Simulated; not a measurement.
Born–Oppenheimer molecular dynamics of C$_{4}$H$_{5}$ (9 atoms, charge 1, multiplicity 1). It starts at the highest image of a converged band, a first-order saddle point between two minima.

Computed with an electronic-structure code, RKS PBE0-D4/6-31G*.

```
ensemble                      : NVE (velocity Verlet)
time step                     : 0.5 fs
steps asked                   : 200
starting velocities drawn for : 300 K
seed                          : 8988
```

Frames 0.5 fs apart, positions in Å, forces in eV/Å.

Velocities at 15.0 fs (Å/ps):

```
C -1.75 -0.39 -3.40
C -3.40 6.22 4.89
C 0.56 -0.48 -7.49
C -2.42 -0.12 1.98
H 12.96 -1.90 -6.08
H 37.17 -52.21 49.37
H 1.99 -0.58 9.12
H 6.11 -16.78 -1.59
H 25.30 9.11 -2.83
```

```xyz
9
Properties=species:S:1:pos:R:3:forces:R:3 time_fs=15.0 energy_less_start_eV=-0.237 T=563
C -0.355 0.997 -1.834 -0.78 0.41 -0.02
C -0.123 0.734 -0.674 0.35 -0.35 0.16
C 0.464 0.074 0.467 0.03 -0.32 -0.12
C -0.245 -0.829 1.309 -0.23 0.06 -0.57
H -0.827 1.332 -2.733 0.23 0.07 -0.29
H 0.942 -0.706 -0.265 -0.13 -0.20 0.93
H 1.320 0.542 0.962 0.03 0.26 -0.12
H 0.218 -1.109 2.264 -0.22 -0.20 -0.30
H -1.220 -1.269 0.995 0.71 0.29 0.34
9
Properties=species:S:1:pos:R:3:forces:R:3 time_fs=15.5 energy_less_start_eV=-0.271 T=600
C -0.356 0.997 -1.835 -0.66 0.33 0.39
C -0.125 0.737 -0.672 0.31 -0.32 -0.23
C 0.465 0.074 0.463 0.19 -0.43 0.03
C -0.246 -0.829 1.310 0.26 0.21 -0.50
H -0.820 1.331 -2.736 0.18 0.09 -0.36
H 0.960 -0.733 -0.239 -0.24 -0.05 1.00
H 1.321 0.542 0.966 -0.07 0.22 -0.20
H 0.221 -1.117 2.263 -0.25 -0.17 -0.36
H -1.206 -1.264 0.994 0.28 0.11 0.24
9
Properties=species:S:1:pos:R:3:forces:R:3 time_fs=16.0 energy_less_start_eV=-0.294 T=625
C -0.357 0.997 -1.837 -0.55 0.25 0.77
C -0.126 0.740 -0.669 0.28 -0.29 -0.62
C 0.465 0.073 0.459 0.34 -0.52 0.20
C -0.247 -0.829 1.310 0.79 0.39 -0.42
H -0.813 1.331 -2.740 0.14 0.11 -0.41
H 0.978 -0.759 -0.211 -0.36 0.10 1.03
H 1.322 0.543 0.970 -0.17 0.19 -0.27
H 0.223 -1.127 2.261 -0.26 -0.13 -0.40
H -1.192 -1.259 0.994 -0.21 -0.09 0.12
9
Properties=species:S:1:pos:R:3:forces:R:3 time_fs=16.5 energy_less_start_eV=-0.305 T=638
C -0.358 0.997 -1.839 -0.47 0.19 1.09
C -0.128 0.743 -0.667 0.25 -0.28 -0.97
C 0.465 0.073 0.456 0.45 -0.60 0.39
C -0.248 -0.829 1.311 1.33 0.59 -0.35
H -0.805 1.330 -2.746 0.12 0.11 -0.42
H 0.995 -0.785 -0.180 -0.46 0.23 1.04
H 1.322 0.544 0.973 -0.25 0.16 -0.34
H 0.225 -1.136 2.258 -0.26 -0.10 -0.41
H -1.178 -1.254 0.994 -0.71 -0.30 -0.02
9
Properties=species:S:1:pos:R:3:forces:R:3 time_fs=17.0 energy_less_start_eV=-0.309 T=642
C -0.360 0.997 -1.840 -0.40 0.15 1.33
C -0.129 0.746 -0.665 0.24 -0.29 -1.27
C 0.466 0.072 0.452 0.53 -0.66 0.59
C -0.249 -0.829 1.312 1.81 0.78 -0.32
H -0.797 1.330 -2.752 0.11 0.10 -0.40
H 1.011 -0.811 -0.147 -0.56 0.35 1.01
H 1.322 0.545 0.976 -0.31 0.13 -0.39
H 0.226 -1.145 2.254 -0.24 -0.07 -0.40
H -1.166 -1.250 0.993 -1.18 -0.50 -0.16
9
Properties=species:S:1:pos:R:3:forces:R:3 time_fs=17.5 energy_less_start_eV=-0.310 T=644
C -0.361 0.997 -1.841 -0.37 0.14 1.49
C -0.131 0.749 -0.663 0.24 -0.31 -1.53
C 0.466 0.072 0.449 0.57 -0.70 0.79
C -0.250 -0.828 1.312 2.18 0.92 -0.33
H -0.789 1.330 -2.759 0.12 0.08 -0.34
H 1.026 -0.836 -0.111 -0.65 0.45 0.96
H 1.321 0.547 0.977 -0.34 0.11 -0.42
H 0.226 -1.155 2.249 -0.21 -0.05 -0.35
H -1.157 -1.247 0.993 -1.53 -0.65 -0.27
9
Properties=species:S:1:pos:R:3:forces:R:3 time_fs=18.0 energy_less_start_eV=-0.315 T=649
C -0.363 0.997 -1.841 -0.35 0.15 1.55
C -0.132 0.752 -0.662 0.25 -0.36 -1.71
C 0.467 0.071 0.445 0.56 -0.70 0.99
C -0.249 -0.828 1.313 2.36 0.99 -0.41
H -0.781 1.331 -2.767 0.15 0.04 -0.24
H 1.039 -0.860 -0.073 -0.73 0.53 0.87
H 1.320 0.549 0.978 -0.35 0.11 -0.44
H 0.226 -1.165 2.243 -0.16 -0.03 -0.28
H -1.152 -1.245 0.992 -1.73 -0.72 -0.33
9
Properties=species:S:1:pos:R:3:forces:R:3 time_fs=18.5 energy_less_start_eV=-0.327 T=663
C -0.364 0.997 -1.842 -0.35 0.18 1.53
C -0.134 0.754 -0.660 0.28 -0.44 -1.83
C 0.468 0.070 0.442 0.51 -0.69 1.17
C -0.249 -0.827 1.313 2.32 0.97 -0.58
H -0.772 1.331 -2.776 0.18 0.00 -0.11
H 1.050 -0.882 -0.033 -0.79 0.59 0.77
H 1.317 0.551 0.977 -0.33 0.11 -0.45
H 0.226 -1.175 2.237 -0.10 -0.03 -0.19
H -1.151 -1.246 0.990 -1.72 -0.70 -0.32
9
Properties=species:S:1:pos:R:3:forces:R:3 time_fs=19.0 energy_less_start_eV=-0.346 T=683
C -0.366 0.997 -1.842 -0.37 0.23 1.44
C -0.135 0.757 -0.660 0.33 -0.53 -1.88
C 0.469 0.069 0.439 0.41 -0.64 1.34
C -0.248 -0.826 1.314 2.08 0.87 -0.80
H -0.763 1.331 -2.785 0.22 -0.05 0.03
H 1.059 -0.903 0.008 -0.84 0.63 0.64
H 1.314 0.554 0.976 -0.29 0.11 -0.43
H 0.225 -1.185 2.230 -0.03 -0.02 -0.08
H -1.153 -1.247 0.987 -1.52 -0.60 -0.26
9
Properties=species:S:1:pos:R:3:forces:R:3 time_fs=19.5 energy_less_start_eV=-0.366 T=704
C -0.367 0.997 -1.842 -0.39 0.29 1.29
C -0.136 0.760 -0.659 0.40 -0.65 -1.86
C 0.470 0.067 0.436 0.28 -0.56 1.48
C -0.247 -0.825 1.314 1.68 0.69 -1.07
H -0.753 1.332 -2.793 0.25 -0.09 0.17
H 1.067 -0.923 0.052 -0.88 0.64 0.50
H 1.310 0.557 0.973 -0.22 0.13 -0.40
H 0.224 -1.195 2.223 0.04 -0.02 0.03
H -1.160 -1.251 0.983 -1.16 -0.43 -0.14
9
Properties=species:S:1:pos:R:3:forces:R:3 time_fs=20.0 energy_less_start_eV=-0.381 T=721
C -0.369 0.997 -1.841 -0.41 0.34 1.09
C -0.137 0.762 -0.659 0.47 -0.78 -1.78
C 0.471 0.066 0.434 0.11 -0.46 1.59
C -0.245 -0.824 1.314 1.19 0.47 -1.35
H -0.743 1.332 -2.802 0.27 -0.14 0.31
H 1.072 -0.941 0.096 -0.91 0.63 0.35
H 1.306 0.560 0.969 -0.13 0.15 -0.35
H 0.223 -1.205 2.216 0.11 -0.01 0.14
H -1.169 -1.255 0.980 -0.71 -0.21 0.00
9
Properties=species:S:1:pos:R:3:forces:R:3 time_fs=20.5 energy_less_start_eV=-0.386 T=726
C -0.371 0.998 -1.840 -0.43 0.40 0.87
C -0.138 0.764 -0.659 0.56 -0.93 -1.64
C 0.472 0.065 0.432 -0.09 -0.33 1.68
C -0.243 -0.823 1.314 0.67 0.22 -1.60
H -0.732 1.332 -2.809 0.28 -0.17 0.42
H 1.075 -0.957 0.141 -0.92 0.60 0.19
H 1.301 0.563 0.965 -0.02 0.18 -0.29
H 0.223 -1.215 2.209 0.17 0.01 0.23
H -1.180 -1.260 0.976 -0.22 0.01 0.15
```

Of the whole run (100 fs, mean temperature of the second half 1114 K): The conserved energy stayed within 0.31 meV per atom of its start (net change -0.14 meV per atom), so the integration is sound. The system heated up, since it started high on the potential surface and ran downhill. A run of 0.1 ps of so small a system gives no equilibrium averages. The orbitals stay closed-shell, which can raise the energy where a bond breaks towards radicals; this wasn't checked here. Limits of this set-up: the dipole of an ion depends on the origin.

Run time: 7 min on 1 thread of Arm Neoverse V1, on a shared host, peak memory 0.12 GiB.
